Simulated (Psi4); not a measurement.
**C2HF2 (SMILES F/[C]=C\F) at UHF/3-21G (sweep point 2)**

Aim: the vertical ionisation energy of C2HF2 at UHF/3-21G (sweep point 2), from 2 runs. 

Program for the calculation: Psi4 1.11.

### 1 The structure to begin with

C2HF2 has 5 atoms, charge 0, and is taken as a doublet. As SMILES, `F/[C]=C\F`. The shape is that of a PBE0-D4/def2-TZVP optimisation.

Bond lengths: F1–C2 1.295 Å, C2–C3 1.313 Å, C3–F4 1.341 Å, C3–H5 1.080 Å. Angles: F1–C2–C3 131.7°, C2–C3–F4 122.5°, C2–C3–H5 122.5°, F4–C3–H5 115.0°.

### 2 The energy at UHF/3-21G (sweep point 2)

The input, job.py:

```python
import psi4

psi4.set_memory(1600000000)
psi4.set_num_threads(1)
psi4.core.set_output_file('c2hf2.out', False)

m = psi4.geometry("""
0 2
F     -1.049400     0.476000    -1.486200
C     -0.104000    -0.180300    -0.893200
C      0.314100    -0.175100     0.351300
F     -0.242000     0.599600     1.294700
H      1.131100    -0.793900     0.692000
symmetry c1
""")

options = {'reference': 'uhf', 'puream': True, 'scf_type': 'pk', 'maxiter': 150}
psi4.set_options(options)

energy_value = psi4.energy('hf/3-21G')
print('E =', round(energy_value, 9))
```

On the command line:

```sh
$ python job.py
```

c2hf2.out:

```text
[...]
  Running in c1 symmetry.
[...]
  Nuclear repulsion =  105.172287960064480
[...]
  Multiplicity = 2
[...]
  Nalpha       = 16
  Nbeta        = 15
[...]
    Number of basis functions: 38
[...]
   @UHF iter   1:  -273.52203506306603   -6.67071e-01   7.02546e-03 DIIS/ADIIS
[...]
   @UHF iter  14:  -273.57731538384479   -8.35248e-08   6.74439e-07 DIIS
[...]
   @S^2 Observed:                9.783682333E-01
[...]
    Orbital Energies [Eh]
    ---------------------
    Alpha Occupied:
       1A    -26.226183     2A    -26.184644     3A    -11.316540
       4A    -11.278098     5A     -1.681236     6A     -1.622859
       7A     -1.087446     8A     -0.849255     9A     -0.782563
      10A     -0.749689    11A     -0.743748    12A     -0.703596
      13A     -0.667227    14A     -0.590695    15A     -0.484614
      16A     -0.417604
    Alpha Virtual:
      17A      0.185804    18A      0.267022    19A      0.326391
      20A      0.541320    21A      0.585518    22A      0.879089
      23A      0.897699    24A      0.904464    25A      1.029100
[...]
  @UHF Final Energy:  -273.57731538384479
   => Energetics <=
    Nuclear Repulsion Energy =            105.1722879600644802
    One-Electron Energy =                -587.4668250909819562
    Two-Electron Energy =                 208.7172217470726707
    Total Energy =                       -273.5773153838448479
  UHF NO Occupations:
  HONO-2 :   14  A 1.9981788
  HONO-1 :   15  A 1.8837518
[...]
 Multipole Moments:
 ------------------------------------------------------------------------------------
     Multipole            Electronic (a.u.)      Nuclear  (a.u.)        Total (a.u.)
 ------------------------------------------------------------------------------------
 L = 1.  Multiply by 2.5417464519 to convert [e a0] to [Debye]
 Dipole X            :         -1.3532377            1.9641372            0.6108996
 Dipole Y            :          0.9650369           -1.5273652           -0.5623282
 Dipole Z            :         -0.7635654            0.6871026           -0.0764628
 Magnitude           :                                                    0.8338213
[...]
```

Standard output:

```text
E = -273.577315384
```

It took 1.2 s on 1 thread of Intel Xeon 6975P-C (Granite Rapids), shared host; peak memory 0.18 GiB.

### 3 The singlet cation

The input, c2hf2.py:

```python
import psi4

psi4.set_memory(1600000000)
psi4.set_num_threads(1)
psi4.set_output_file('psi4.out', False)

molecule = psi4.geometry("""
1 1
F     -1.049400     0.476000    -1.486200
C     -0.104000    -0.180300    -0.893200
C      0.314100    -0.175100     0.351300
F     -0.242000     0.599600     1.294700
H      1.131100    -0.793900     0.692000
units angstrom
symmetry c1
""")

psi4.set_options({
    'puream': True,
    'scf_type': 'pk',
})

energy_value = psi4.energy("scf/3-21G")
print('E =', round(energy_value, 9))
for k, v in sorted(psi4.core.scalar_variables().items()):
    print(f'{k:45s} {v:18.10f}')
```

On the command line:

```sh
$ python c2hf2.py
```

psi4.out:

```text
[...]
  Running in c1 symmetry.
[...]
  Nuclear repulsion =  105.172287960064480
[...]
  Multiplicity = 1
[...]
  Nalpha       = 15
  Nbeta        = 15
[...]
    Number of basis functions: 38
[...]
   @RHF iter   1:  -273.02516571079485   -1.70202e-01   1.12092e-02 ADIIS/DIIS
[...]
   @RHF iter  10:  -273.15178064061956   -3.40273e-08   6.70409e-07 DIIS
[...]
    Orbital Energies [Eh]
    ---------------------
    Doubly Occupied:
       1A    -26.602366     2A    -26.499700     3A    -11.729034
       4A    -11.643503     5A     -2.014636     6A     -1.917934
       7A     -1.409899     8A     -1.156103     9A     -1.071246
      10A     -1.066849    11A     -1.032084    12A     -0.988535
      13A     -0.968575    14A     -0.884965    15A     -0.730594
[...]
  @RHF Final Energy:  -273.15178064061956
   => Energetics <=
    Nuclear Repulsion Energy =            105.1722879600644802
    One-Electron Energy =                -577.2160812905326566
    Two-Electron Energy =                 198.8920126898486274
    Total Energy =                       -273.1517806406195632
[...]
 Multipole Moments:
 ------------------------------------------------------------------------------------
     Multipole            Electronic (a.u.)      Nuclear  (a.u.)        Total (a.u.)
 ------------------------------------------------------------------------------------
 L = 1.  Multiply by 2.5417464519 to convert [e a0] to [Debye]
 Dipole X            :         -0.7400016            1.9641372            1.2241357
 Dipole Y            :          0.2394578           -1.5273652           -1.2879074
 Dipole Z            :         -1.3759844            0.6871026           -0.6888819
 Magnitude           :                                                    1.9057208
[...]
```

The script printed:

```text
E = -273.151780641
CURRENT ENERGY                                   -273.1517806406
CURRENT REFERENCE ENERGY                         -273.1517806406
DD SOLVATION ENERGY                                 0.0000000000
HF KINETIC ENERGY                                 271.8036597616
HF POTENTIAL ENERGY                              -544.9554404022
HF TOTAL ENERGY                                  -273.1517806406
HF VIRIAL RATIO                                     2.0049599070
NUCLEAR REPULSION ENERGY                          105.1722879601
ONE-ELECTRON ENERGY                              -577.2160812905
PCM POLARIZATION ENERGY                             0.0000000000
PE ENERGY                                           0.0000000000
SCF ITERATION ENERGY                             -273.1517806406
SCF ITERATIONS                                     10.0000000000
SCF TOTAL ENERGY                                 -273.1517806406
TWO-ELECTRON ENERGY                               198.8920126898
```

Wall time 1.2 s (1 thread of Intel Xeon 6975P-C (Granite Rapids), shared host); peak memory 0.18 GiB.

### 4 Outcome

At UHF/3-21G (sweep point 2):

| quantity | value |
| --- | --- |
| doublet C2HF2: total energy | -273.57732 Eh |
| doublet C2HF2: dipole moment | 2.12 D |
| doublet C2HF2: HOMO energy (highest over α and β) | -10.96 eV |
| doublet C2HF2: LUMO energy (lowest over α and β) | 2.65 eV |
| doublet C2HF2: ⟨S²⟩ | 0.978 |
| singlet cation: total energy | -273.15178 Eh |
| singlet cation: HOMO energy | -19.88 eV |
| singlet cation: LUMO energy | -9.57 eV |
| singlet cation: HOMO–LUMO gap | 10.31 eV |
| vertical ionisation energy (to the singlet cation) | 11.579 eV |

In words: Removing an electron at fixed nuclei costs 11.58 eV (1117 kJ/mol). Only the singlet of the ionised species was computed; a triplet could lie lower. ⟨S²⟩ (doublet C2HF2) is 0.98 where a pure doublet has 0.75: the reference is spin-contaminated.
